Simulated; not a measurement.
# C3H3: vertical and adiabatic energies of changing the electron count, by script

A script is to give vertical and adiabatic energies of changing the electron count; the system is C3H3. SMILES: [CH]1C=C1.

Computed with the Python package of the program. Level of theory: r2SCAN/def2-SVP.

**1. The system**

Bond lengths: C1–C2 1.401 Å, C1–C3 1.401 Å, C2–C3 1.449 Å, C1–H4 1.109 Å, C2–H5 1.084 Å, C3–H6 1.084 Å. Angles: C1–C2–C3 58.9°, C1–C2–H5 150.7°, C3–C2–H5 150.5°, C2–C1–C3 62.3°, C2–C1–H4 109.5°, C3–C1–H4 109.5°, C1–C3–C2 58.9°, C1–C3–H6 150.7°, C2–C3–H6 150.5°.

Input file c3h3.xyz:

```xyz
6

C    -0.44680   -0.67150    0.44750
C    -0.42340    0.67720    0.06800
C     0.78830   -0.11800    0.08440
H    -0.83840   -1.28560   -0.38940
H    -0.93430    1.61410   -0.12420
H     1.85460   -0.21620   -0.08630
```

**2. The code**

c3h3_adiabatic.py

```python
'''Vertical and adiabatic ionisation of C3H3.'''

import itertools

import dft as az
from ase.data import atomic_numbers, covalent_radii
import numpy as np

BASIS = 'def2-SVP'
FUNCTIONAL = 'r2scan'
CHARGE = 1

geometry = az.Crystal.molecule_from_extxyz('c3h3.xyz')

model = (
    geometry.calculation()
    .basis(gaussian=BASIS)
    .functional(FUNCTIONAL)
    .spin('collinear', total=1)
)
symbols = [site.symbol for site in geometry.cartesian_sites]
start = np.array([site.position_ang for site in geometry.cartesian_sites], dtype=float)
rep = model.relax(force_tolerance=0.01).run(threads=1).report
end = np.array(rep['positions_ang'])

minimum = az.Crystal.molecule()
for symbol, place in zip(symbols, end):
    minimum = minimum.atom(symbol, place.tolist())
ion = (
    minimum.calculation()
    .basis(gaussian=BASIS)
    .functional(FUNCTIONAL)
    .charge(CHARGE)
)
vertical = ion.run(threads=1).report
settled = ion.relax(force_tolerance=0.01, max_steps=80).run(threads=1).report
print(f'vertical ionisation energy   {vertical["free_energy_ev"] - rep["free_energy_ev"]:.3f} eV')
print(f'adiabatic, no zero point     {settled["free_energy_ev"] - rep["free_energy_ev"]:.3f} eV')
print(f'relaxation energy of the ion {vertical["free_energy_ev"] - settled["free_energy_ev"]:.3f} eV')
ionised = np.array(settled['positions_ang'])
# pairs closer than 1.2 times the sum of covalent radii, before or after
radius = [covalent_radii[atomic_numbers[s]] for s in symbols]
span = lambda where, i, j: np.linalg.norm(where[i] - where[j])
bonded = [(i, j) for i, j in itertools.combinations(range(len(symbols)), 2) if min(span(end, i, j), span(ionised, i, j)) < 1.2 * (radius[i] + radius[j])]
print('pair        before    after (A)')
for i, j in bonded:
    print(f'{symbols[i]}{i}-{symbols[j]}{j}'.ljust(10), f'{span(end, i, j):8.4f} {span(ionised, i, j):8.4f}')
```

**3. The input behind the calls**

The engine receives this input (first run):

```yaml
crystal:
  periodic: [false, false, false]
  atoms:
    - { symbol: C, position_ang: [-0.4468, -0.6715, 0.4475] }
    - { symbol: C, position_ang: [-0.4234, 0.6772, 0.068] }
    - { symbol: C, position_ang: [0.7883, -0.118, 0.0844] }
    - { symbol: H, position_ang: [-0.8384, -1.2856, -0.3894] }
    - { symbol: H, position_ang: [-0.9343, 1.6141, -0.1242] }
    - { symbol: H, position_ang: [1.8546, -0.2162, -0.0863] }
basis:
  gaussian:
    orbitals: def2-SVP
hamiltonian:
  xc: r2scan
magnetization:
  spin_polarized: true
  initial_magnetization: 1.0
relax:
  f_tol: 0.01
```

**4. The run**

Started as:

```
python c3h3_adiabatic.py
```

The log of the run:

```text
vertical ionisation energy   7.469 eV
adiabatic, no zero point     6.217 eV
relaxation energy of the ion 1.251 eV
pair        before    after (A)
C0-C1        1.4631   1.3666
C0-C2        1.4631   1.3666
C0-H3        1.1026   1.0946
C1-C2        1.3176   1.3666
C1-H4        1.0891   1.0946
C2-H5        1.0891   1.0946
```

It took 53 s on 1 thread of Arm Neoverse V1, shared host; peak memory 0.2 GiB.

**5. Inputs of later runs**

The engine's inputs for the other runs:

Run 2, against run 1:

```diff
@@ -4,6 +4,6 @@
-    - { symbol: C, position_ang: [-0.4468, -0.6715, 0.4475] }
-    - { symbol: C, position_ang: [-0.4234, 0.6772, 0.068] }
-    - { symbol: C, position_ang: [0.7883, -0.118, 0.0844] }
-    - { symbol: H, position_ang: [-0.8384, -1.2856, -0.3894] }
-    - { symbol: H, position_ang: [-0.9343, 1.6141, -0.1242] }
-    - { symbol: H, position_ang: [1.8546, -0.2162, -0.0863] }
+    - { symbol: C, position_ang: [-0.4896725078342037, -0.739800742973967, 0.30550607458984025] }
+    - { symbol: C, position_ang: [-0.33507382382995493, 0.6910872661316008, 0.042334006266302626] }
+    - { symbol: C, position_ang: [0.7664064574479884, -0.031794170852516866, 0.057296725055437654] }
+    - { symbol: H, position_ang: [-0.9882539717007703, -1.5121039057746803, -0.30336618838961876] }
+    - { symbol: H, position_ang: [-0.8043514569178078, 1.6676216247506055, -0.06892349110753902] }
+    - { symbol: H, position_ang: [1.8509453028347485, -0.07501007128104152, -0.032847126414422785] }
@@ -15,5 +15 @@
-magnetization:
-  spin_polarized: true
-  initial_magnetization: 1.0
-relax:
-  f_tol: 0.01
+total_charge: 1.0
```

Run 3, against run 1:

```diff
@@ -4,6 +4,6 @@
-    - { symbol: C, position_ang: [-0.4468, -0.6715, 0.4475] }
-    - { symbol: C, position_ang: [-0.4234, 0.6772, 0.068] }
-    - { symbol: C, position_ang: [0.7883, -0.118, 0.0844] }
-    - { symbol: H, position_ang: [-0.8384, -1.2856, -0.3894] }
-    - { symbol: H, position_ang: [-0.9343, 1.6141, -0.1242] }
-    - { symbol: H, position_ang: [1.8546, -0.2162, -0.0863] }
+    - { symbol: C, position_ang: [-0.4896725078342037, -0.739800742973967, 0.30550607458984025] }
+    - { symbol: C, position_ang: [-0.33507382382995493, 0.6910872661316008, 0.042334006266302626] }
+    - { symbol: C, position_ang: [0.7664064574479884, -0.031794170852516866, 0.057296725055437654] }
+    - { symbol: H, position_ang: [-0.9882539717007703, -1.5121039057746803, -0.30336618838961876] }
+    - { symbol: H, position_ang: [-0.8043514569178078, 1.6676216247506055, -0.06892349110753902] }
+    - { symbol: H, position_ang: [1.8509453028347485, -0.07501007128104152, -0.032847126414422785] }
@@ -15,3 +15 @@
-magnetization:
-  spin_polarized: true
-  initial_magnetization: 1.0
+total_charge: 1.0
@@ -19,0 +18 @@
+  max_steps: 80
```

**6. Run by run**

The 3 runs, in the order started:

```tsv
run	kind of run	system	unpaired or total moment	energy (eV)	<S²>	SCF cycles in all	CPU time (s)
1	relaxation	C3H3	1	-3150.9796	0.75	125	38
2	single point	C3H3, charge +1	not set	-3143.5109	0.00	18	1.8
3	relaxation	C3H3, charge +1	not set	-3144.7622	0.00	80	13
```

Totals carry meaning only in balanced differences at one level of theory.

**7. How the relaxation of run 1 went**

Step by step:

```
step  E - E(step 1) (eV)  largest force component (eV/Å)
   1              0.0000                          5.5544
   2             -0.8953                          2.1370
   3             -1.0110                          1.0700
   4             -1.0254                          0.1257
   5             -1.0260                          0.0321
   6             -1.0261                          0.0101
   7             -1.0262                          0.0041
```

Step 1 is the start.

Before: Bond lengths: C1–C2 1.401 Å, C1–C3 1.401 Å, C2–C3 1.449 Å, C1–H4 1.109 Å, C2–H5 1.084 Å, C3–H6 1.084 Å. Angles: C1–C2–C3 58.9°, C1–C2–H5 150.7°, C3–C2–H5 150.5°, C2–C1–C3 62.3°, C2–C1–H4 109.5°, C3–C1–H4 109.5°, C1–C3–C2 58.9°, C1–C3–H6 150.7°, C2–C3–H6 150.5°.

After: Bond lengths: C1–C2 1.463 Å, C1–C3 1.463 Å, C2–C3 1.318 Å, C1–H4 1.103 Å, C2–H5 1.089 Å, C3–H6 1.089 Å. Angles: C1–C2–C3 63.2°, C1–C2–H5 148.2°, C3–C2–H5 148.6°, C2–C1–C3 53.5°, C2–C1–H4 129.3°, C3–C1–H4 129.3°, C1–C3–C2 63.2°, C1–C3–H6 148.2°, C2–C3–H6 148.6°.

**8. The relaxation of run 3, step by step**

Step by step:

| step | energy from step 1 (eV) | largest force component (eV/Å) |
| --- | --- | --- |
| 1 | 0.0000 | 5.1259 |
| 2 | -0.8334 | 2.7784 |
| 3 | -1.1791 | 2.7416 |
| 4 | -1.2513 | 0.0258 |
| 5 | -1.2513 | 0.0164 |
| 6 | -1.2513 | 0.0001 |

Step 1 is the start.

Before: Bond lengths: C1–C2 1.463 Å, C1–C3 1.463 Å, C2–C3 1.318 Å, C1–H4 1.103 Å, C2–H5 1.089 Å, C3–H6 1.089 Å. Angles: C1–C2–C3 63.2°, C1–C2–H5 148.2°, C3–C2–H5 148.6°, C2–C1–C3 53.5°, C2–C1–H4 129.3°, C3–C1–H4 129.3°, C1–C3–C2 63.2°, C1–C3–H6 148.2°, C2–C3–H6 148.6°.

After: Bond lengths: C1–C2 1.367 Å, C1–C3 1.367 Å, C2–C3 1.367 Å, C1–H4 1.095 Å, C2–H5 1.095 Å, C3–H6 1.095 Å. Angles: C1–C2–C3 60.0°, C1–C2–H5 150.0°, C3–C2–H5 150.0°, C2–C1–C3 60.0°, C2–C1–H4 150.0°, C3–C1–H4 150.0°, C1–C3–C2 60.0°, C1–C3–H6 150.0°, C2–C3–H6 150.0°.

**9. Results**

| quantity | value |
| --- | --- |
| vertical ionisation energy | 7.469 eV |
| adiabatic ionisation energy, no zero point | 6.217 eV |
| runs compared | 3 |

What this shows: The ionisation energy is a difference of two total energies at the neutral geometry; letting the ion relax lowers it by 1.25 eV. Run 1: The relaxation took 6 moves; the largest shift is 0.285 Å, of atom 4 (H). Run 3: The relaxation took 5 moves; the largest shift is 0.357 Å, of atom 1 (C). Notes:
- The energies are electronic: no zero-point or thermal terms, and the basis set is short of its limit. The product may relax into another structure. Each relaxation finds its nearest minimum, which needn't be the lowest.
- The run takes the species as open-shell (spin multiplicity 2), which needn't be its ground state.
- Only the spin states typed were run; another state of an ion can lie lower, by up to an eV or two.
